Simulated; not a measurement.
## Lattice constants (Å) in related cells

A. MgO (rock salt, Fm-3m)
B. SrO (rock salt, Fm-3m)
C. BaO (rock salt, Fm-3m)

Computed with an electronic-structure code (plane waves, PAW), its PAW set soft_1. Each column's cells are at rest at that level. The structures are the rest points that the relaxations reached, not proven lowest. Distinct lengths of the conventional cell; for sheets those of the run's cell.

```json
[
 {"cell": "A", "PBE": "4.254", "r2SCAN (own geometry)": "4.208"},
 {"cell": "B", "PBE": "5.195", "r2SCAN (own geometry)": "5.160"},
 {"cell": "C", "PBE": "5.573", "r2SCAN (own geometry)": "5.544"}
]
```

With PBE the first length is lowest for A and highest for C. With r2SCAN (own geometry) the first length is lowest for A and highest for C.

The program is an electronic-structure code.
